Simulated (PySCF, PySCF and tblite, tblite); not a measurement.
# C3H5F: conformers and averaged spectra, part 4 of 4

PySCF and tblite. Atoms count from 0.

### 24 Boltzmann average: properties at PBE0/pcSseg-1 in acetone

What the job is given:

```
{"job": {"study": "conf", "smiles": "C=CCF", "search": {"seed": 5974, "n_embed": 90, "ff_keep": 14, "window": 4.0, "nmax": 5, "temps": [180, 230, 298.15, 330, 400], "t_ref": 298.15, "order": 0.0005, "geom": true}, "level": {"nmr": {"xc": "PBE0", "basis": "pcSseg-1", "solvent": "acetone"}, "sp": {"xc": "PBE0", "basis": "def2-TZVP", "solvent": "acetone"}}, "kind": "conf"}, "charge": 0, "multiplicity": 1}
C      1.371653     0.061232    -0.439486
C      0.238654     0.367408     0.190865
C     -1.080274    -0.267411    -0.092739
F     -2.059535     0.687538    -0.228567
H      1.394050    -0.674478    -1.250625
H      2.322418     0.525673    -0.166136
H      0.236003     1.111262     0.996804
H     -1.037837    -0.874277    -1.013969
H     -1.371571    -0.930954     0.742946
```

What it wrote:

```text
conformer  sym    E(xTB)   E(DFT)   G(298.15 K)  weight  dipole/D
    1     C1      0.212    0.365    0.000   0.5451    2.128
    2     Cs      0.000    0.000    0.107   0.4549    2.136

mean shielding (ppm) by class
class atoms           180 K      230 K   298.15 K      330 K      400 K
  0 C  0             62.599     62.238     61.967     61.886     61.768
  1 C  1             39.274     39.314     39.343     39.352     39.365
  2 C  2             98.832     98.756     98.699     98.682     98.657
  3 F  3            430.214    429.481    428.929    428.766    428.525
  4 H  4             25.524     25.524     25.523     25.523     25.523
  5 H  5             25.632      25.63     25.629     25.629     25.628
  6 H  6             24.886     24.878     24.872      24.87     24.867
  7 H  7,8           26.097     26.102     26.106     26.107     26.109
```

Wall time 14 s (1 thread of Arm Neoverse V2, shared host). This counts the runs that the step sums up.

Against the first level, at 298 K (shifts, ppm; largest changes first):

| atoms | PBE0/pcSseg-1 | PBE0/pcSseg-1 in acetone | change |
| --- | --- | --- | --- |
| F3 | -244.8 | -248.5 | -3.7 |
| C1 | 143.7 | 146.1 | +2.4 |
| C2 | 84.9 | 86.7 | +1.9 |
| C0 | 122.6 | 123.5 | +0.9 |
| H6 | 6.14 | 6.37 | +0.23 |
| H7, H8 | 4.91 | 5.13 | +0.22 |
| H5 | 5.49 | 5.61 | +0.12 |
| H4 | 5.68 | 5.72 | +0.04 |

Weights: from PBE0/def2-TZVP energies 1: 50 %, 2: 50 %; from PBE0/def2-TZVP in acetone energies 1: 55 %, 2: 45 % (with a dispersion term where the level has one and the same thermal terms, so they don't follow from the SCF energies alone). Times: 16 s and 14 s.

### 25 Shieldings, conformer 1: PBE0/pcSseg-1 in water

What the job is given:

```
{"job": {"xc": "PBE0", "basis": "pcSseg-1", "solvent": "water", "kind": "nmr", "pop": false}, "charge": 0, "multiplicity": 1}
C      1.371653     0.061232    -0.439486
C      0.238654     0.367408     0.190865
C     -1.080274    -0.267411    -0.092739
F     -2.059535     0.687538    -0.228567
H      1.394050    -0.674478    -1.250625
H      2.322418     0.525673    -0.166136
H      0.236003     1.111262     0.996804
H     -1.037837    -0.874277    -1.013969
H     -1.371571    -0.930954     0.742946
```

What it wrote:

```text
coarse grid: 7448 points
cycle   1  E = -216.8097930315  dE =  2.854e-01  |g| = 4.538e-01  |ddm| = 2.459e+00
cycle   2  E = -216.7947753054  dE =  1.502e-02  |g| = 5.753e-01  |ddm| = 5.726e-01
cycle   3  E = -216.8455601792  dE = -5.078e-02  |g| = 5.074e-02  |ddm| = 3.230e-01
cycle   4  E = -216.8460127597  dE = -4.526e-04  |g| = 2.158e-02  |ddm| = 4.665e-02
cycle   5  E = -216.8461193839  dE = -1.066e-04  |g| = 5.557e-03  |ddm| = 1.684e-02
cycle   6  E = -216.8461254187  dE = -6.035e-06  |g| = 2.212e-03  |ddm| = 4.692e-03
final grid: 72088 points
cycle   7  E = -216.8763950111  dE = -1.790e-05  |g| = 6.031e-03  |ddm| = 1.608e-02
cycle   8  E = -216.8763885720  dE =  6.439e-06  |g| = 8.230e-03  |ddm| = 9.435e-03
cycle   9  E = -216.8764038115  dE = -1.524e-05  |g| = 9.951e-04  |ddm| = 5.302e-03
cycle  10  E = -216.8764040335  dE = -2.220e-07  |g| = 1.398e-04  |ddm| = 7.115e-04
cycle  11  E = -216.8764040373  dE = -3.759e-09  |g| = 7.924e-05  |ddm| = 1.343e-04
cycle  12  E = -216.8764040383  dE = -1.085e-09  |g| = 9.010e-06  |ddm| = 4.905e-05
cycle  13  E = -216.8764040384  dE = -1.410e-11  |g| = 1.125e-06  |ddm| = 7.146e-06
converged SCF energy = -216.8764040384

GIAO shielding tensors (ppm)
atom      isotropic    diamagn.    paramagn.     s11        s22        s33       span
  0 C       57.863     255.223    -197.360    -56.571     67.513    162.647    219.218
  1 C       39.804     256.862    -217.058    -80.766     48.096    152.083    232.849
  2 C       97.822     243.158    -145.336     66.783     80.350    146.332     79.548
  3 F      421.312     472.021     -50.708    387.691    412.991    463.255     75.565
  4 H       25.499      30.260      -4.761     22.532     25.129     28.837      6.305
  5 H       25.595      29.184      -3.589     22.884     25.031     28.870      5.985
  6 H       24.776      30.677      -5.901     22.595     24.411     27.323      4.728
  7 H       26.334      28.837      -2.503     22.978     26.134     29.889      6.911
  8 H       25.962      28.028      -2.066     22.569     26.045     29.271      6.702
```

Wall time 3.5 s (1 thread of Arm Neoverse V2, shared host); peak memory 0.45 GiB.

This run: HOMO -7.83 eV, LUMO -0.03 eV; dipole 2.22 D.

### 26 Single-point energy, conformer 1: PBE0/def2-TZVP in water

The job, as its differences from that of step 25:

```diff
@@ -1,2 +1,2 @@
-{"job": {"xc": "PBE0", "basis": "pcSseg-1", "solvent": "water", "kind": "nmr", "pop": false}, "charge": 0, "multiplicity": 1}
+{"job": {"xc": "PBE0", "basis": "def2-TZVP", "solvent": "water", "kind": "sp"}, "charge": 0, "multiplicity": 1}
 C      1.371653     0.061232    -0.439486
```

What it wrote:

```text
coarse grid: 7448 points
cycle   1  E = -216.9506642671  dE =  2.822e-01  |g| = 4.725e-01  |ddm| = 2.074e+00
cycle   2  E = -216.9289727066  dE =  2.169e-02  |g| = 6.274e-01  |ddm| = 6.665e-01
cycle   3  E = -216.9893699036  dE = -6.040e-02  |g| = 5.807e-02  |ddm| = 3.937e-01
cycle   4  E = -216.9899172529  dE = -5.473e-04  |g| = 2.496e-02  |ddm| = 4.660e-02
cycle   5  E = -216.9900587960  dE = -1.415e-04  |g| = 4.690e-03  |ddm| = 1.644e-02
cycle   6  E = -216.9900623797  dE = -3.584e-06  |g| = 2.333e-03  |ddm| = 3.959e-03
final grid: 72088 points
cycle   7  E = -216.9863691891  dE = -4.222e-05  |g| = 6.231e-03  |ddm| = 4.159e-02
cycle   8  E = -216.9863624339  dE =  6.755e-06  |g| = 8.275e-03  |ddm| = 8.761e-03
cycle   9  E = -216.9863783011  dE = -1.587e-05  |g| = 1.139e-03  |ddm| = 4.849e-03
cycle  10  E = -216.9863785726  dE = -2.715e-07  |g| = 2.134e-04  |ddm| = 7.876e-04
cycle  11  E = -216.9863785831  dE = -1.050e-08  |g| = 5.284e-05  |ddm| = 1.528e-04
cycle  12  E = -216.9863785835  dE = -4.038e-10  |g| = 2.389e-05  |ddm| = 4.398e-05
converged SCF energy = -216.9863785835
```

It took 3.3 s on 1 thread of Arm Neoverse V2, shared host; peak memory 0.61 GiB.

In short: HOMO -7.81 eV, LUMO -0.10 eV; dipole 2.15 D.

### 27 Shieldings, conformer 2: PBE0/pcSseg-1 in water

What the job is given:

```
{"job": {"xc": "PBE0", "basis": "pcSseg-1", "solvent": "water", "kind": "nmr", "pop": false}, "charge": 0, "multiplicity": 1}
C      1.378796     0.051151    -0.103992
C      0.139227     0.528052    -0.198660
C     -1.082253    -0.238666     0.180250
F     -0.777912    -1.490501     0.637652
H      1.559047    -0.959777     0.269416
H      2.242935     0.652370    -0.395438
H     -0.045160     1.542044    -0.573002
H     -1.643101     0.300430     0.966976
H     -1.758556    -0.333656    -0.690703
```

What it wrote:

```text
coarse grid: 7448 points
cycle   1  E = -216.8087076682  dE =  3.011e-01  |g| = 4.572e-01  |ddm| = 2.462e+00
cycle   2  E = -216.7905257484  dE =  1.818e-02  |g| = 5.876e-01  |ddm| = 6.317e-01
cycle   3  E = -216.8462775146  dE = -5.575e-02  |g| = 5.565e-02  |ddm| = 3.646e-01
cycle   4  E = -216.8468251276  dE = -5.476e-04  |g| = 2.426e-02  |ddm| = 5.133e-02
cycle   5  E = -216.8469625902  dE = -1.375e-04  |g| = 5.873e-03  |ddm| = 1.857e-02
cycle   6  E = -216.8469693187  dE = -6.728e-06  |g| = 2.255e-03  |ddm| = 4.829e-03
final grid: 72088 points
cycle   7  E = -216.8777112065  dE = -1.910e-05  |g| = 5.654e-03  |ddm| = 1.427e-02
cycle   8  E = -216.8777056876  dE =  5.519e-06  |g| = 7.660e-03  |ddm| = 8.950e-03
cycle   9  E = -216.8777189982  dE = -1.331e-05  |g| = 9.713e-04  |ddm| = 5.056e-03
cycle  10  E = -216.8777192043  dE = -2.061e-07  |g| = 1.384e-04  |ddm| = 7.214e-04
cycle  11  E = -216.8777192085  dE = -4.172e-09  |g| = 5.580e-05  |ddm| = 1.170e-04
cycle  12  E = -216.8777192090  dE = -5.288e-10  |g| = 1.359e-05  |ddm| = 3.997e-05
converged SCF energy = -216.8777192090

GIAO shielding tensors (ppm)
atom      isotropic    diamagn.    paramagn.     s11        s22        s33       span
  0 C       66.960     254.624    -187.665    -50.326     72.596    178.608    228.935
  1 C       38.563     258.699    -220.136    -84.476     52.432    147.732    232.208
  2 C       99.639     241.303    -141.664     73.301     77.098    148.519     75.218
  3 F      439.015     474.159     -35.144    403.064    453.506    460.474     57.409
  4 H       25.543      30.695      -5.152     22.741     24.401     29.487      6.746
  5 H       25.650      29.283      -3.633     22.989     25.096     28.865      5.876
  6 H       24.952      30.671      -5.719     23.777     24.176     26.902      3.125
  7 H       26.023      27.382      -1.359     22.171     25.509     30.389      8.218
  8 H       26.017      27.396      -1.379     22.164     25.503     30.384      8.219
```

Wall time 3.4 s (1 thread of Arm Neoverse V2, shared host); peak memory 0.45 GiB.

This run: HOMO -7.58 eV, LUMO 0.31 eV; dipole 2.21 D.

### 28 Single-point energy, conformer 2: PBE0/def2-TZVP in water

The job, as its differences from that of step 27:

```diff
@@ -1,2 +1,2 @@
-{"job": {"xc": "PBE0", "basis": "pcSseg-1", "solvent": "water", "kind": "nmr", "pop": false}, "charge": 0, "multiplicity": 1}
+{"job": {"xc": "PBE0", "basis": "def2-TZVP", "solvent": "water", "kind": "sp"}, "charge": 0, "multiplicity": 1}
 C      1.378796     0.051151    -0.103992
```

What it wrote:

```text
coarse grid: 7448 points
cycle   1  E = -216.9485011252  dE =  2.989e-01  |g| = 4.792e-01  |ddm| = 2.081e+00
cycle   2  E = -216.9233634372  dE =  2.514e-02  |g| = 6.410e-01  |ddm| = 7.028e-01
cycle   3  E = -216.9894806952  dE = -6.612e-02  |g| = 6.133e-02  |ddm| = 4.204e-01
cycle   4  E = -216.9900851715  dE = -6.045e-04  |g| = 2.739e-02  |ddm| = 4.889e-02
cycle   5  E = -216.9902570628  dE = -1.719e-04  |g| = 5.615e-03  |ddm| = 1.768e-02
cycle   6  E = -216.9902625169  dE = -5.454e-06  |g| = 2.580e-03  |ddm| = 4.476e-03
final grid: 72088 points
cycle   7  E = -216.9869196855  dE = -4.169e-05  |g| = 5.987e-03  |ddm| = 3.515e-02
cycle   8  E = -216.9869128981  dE =  6.787e-06  |g| = 8.018e-03  |ddm| = 8.378e-03
cycle   9  E = -216.9869281125  dE = -1.521e-05  |g| = 1.100e-03  |ddm| = 4.712e-03
cycle  10  E = -216.9869283601  dE = -2.477e-07  |g| = 2.142e-04  |ddm| = 7.730e-04
cycle  11  E = -216.9869283705  dE = -1.037e-08  |g| = 2.861e-05  |ddm| = 1.615e-04
cycle  12  E = -216.9869283706  dE = -1.544e-10  |g| = 9.322e-06  |ddm| = 2.994e-05
converged SCF energy = -216.9869283706
```

Run time: 3.4 s. Hardware: 1 thread of Arm Neoverse V2, shared host; peak memory 0.61 GiB.

In short: HOMO -7.57 eV, LUMO 0.23 eV; dipole 2.17 D.

### 29 Averages: properties at PBE0/pcSseg-1 in water

What the job is given:

```
{"job": {"study": "conf", "smiles": "C=CCF", "search": {"seed": 5974, "n_embed": 90, "ff_keep": 14, "window": 4.0, "nmax": 5, "temps": [180, 230, 298.15, 330, 400], "t_ref": 298.15, "order": 0.0005, "geom": true}, "level": {"nmr": {"xc": "PBE0", "basis": "pcSseg-1", "solvent": "water"}, "sp": {"xc": "PBE0", "basis": "def2-TZVP", "solvent": "water"}}, "kind": "conf"}, "charge": 0, "multiplicity": 1}
C      1.371653     0.061232    -0.439486
C      0.238654     0.367408     0.190865
C     -1.080274    -0.267411    -0.092739
F     -2.059535     0.687538    -0.228567
H      1.394050    -0.674478    -1.250625
H      2.322418     0.525673    -0.166136
H      0.236003     1.111262     0.996804
H     -1.037837    -0.874277    -1.013969
H     -1.371571    -0.930954     0.742946
```

What it wrote:

```text
conformer  sym    E(xTB)   E(DFT)   G(298.15 K)  weight  dipole/D
    1     C1      0.212    0.366    0.000   0.5447    2.154
    2     Cs      0.000    0.000    0.106   0.4553    2.171

mean shielding (ppm) by class
class atoms           180 K      230 K   298.15 K      330 K      400 K
  0 C  0             62.664     62.288     62.005     61.921     61.797
  1 C  1             39.149       39.2     39.239      39.25     39.267
  2 C  2             98.781     98.706     98.649     98.633     98.608
  3 F  3            430.655    429.924    429.373     429.21    428.969
  4 H  4             25.522      25.52     25.519     25.519     25.518
  5 H  5             25.624     25.622      25.62      25.62     25.619
  6 H  6             24.869     24.862     24.856     24.855     24.852
  7 H  7,8            26.08     26.086     26.089     26.091     26.092
```

Wall time 14 s (1 thread of Arm Neoverse V2, shared host). This counts the runs that the step sums up.

Against the first level, at 298 K (shifts, ppm; largest changes first):

| atoms | PBE0/pcSseg-1 | PBE0/pcSseg-1 in water | change |
| --- | --- | --- | --- |
| F3 | -244.8 | -248.8 | -3.9 |
| C1 | 143.7 | 146.3 | +2.6 |
| C2 | 84.9 | 86.8 | +2.0 |
| C0 | 122.6 | 123.5 | +0.9 |
| H6 | 6.14 | 6.38 | +0.24 |
| H7, H8 | 4.91 | 5.15 | +0.24 |
| H5 | 5.49 | 5.62 | +0.13 |
| H4 | 5.68 | 5.72 | +0.04 |

Weights: from PBE0/def2-TZVP energies 1: 50 %, 2: 50 %; from PBE0/def2-TZVP in water energies 1: 54 %, 2: 46 % (with a dispersion term where the level has one and the same thermal terms, so they don't follow from the SCF energies alone). Times: 16 s and 14 s.

### 30 Summary of results

The summary covers parts 1 to 4.

| quantity | value |
| --- | --- |
| conformers | 2; the first in weight is no. 1 (C1), 50 % at 298 K |
| root-mean-square dipole | 1.70 D |
| averaged ¹³C shifts (PBE0/pcSseg-1) | 143.7, 122.6, 84.9 ppm |
| averaged ¹H shifts (PBE0/pcSseg-1) | 6.14, 5.68, 5.49, 4.91 ppm |
| averaged ¹⁹F shifts (PBE0/pcSseg-1) | -244.8 ppm |

**Reading.** Conformer 1 leads with 50 % at 298 K, and its share goes from 40 % at 180 K to 54 % at 400 K. It is not the lowest in DFT energy (no. 2 is): its mirror image counts too, which doubles its weight. Among conformers over 5 %, H6 differs by 0.47 ppm, while the average moves by 0.06 ppm from 180 to 400 K. Between PBE0/pcSseg-1 and PBE0/pcSseg-1 in cyclohexane, F3 changes most, by 1.5 ppm; the energies behind both averages, dispersion terms included where typed, rank the same conformer first. Going from PBE0/pcSseg-1 to PBE0/pcSseg-1 in chloroform moves F3 most, by 2.7 ppm; the energies behind both averages, dispersion terms included where typed, rank the same conformer first. Between PBE0/pcSseg-1 and PBE0/pcSseg-1 in acetone, F3 changes most, by 3.7 ppm; the energies behind both averages, dispersion terms included where typed, rank the same conformer first. Going from PBE0/pcSseg-1 to PBE0/pcSseg-1 in water moves F3 most, by 3.9 ppm; the energies behind both averages, dispersion terms included where typed, rank the same conformer first.
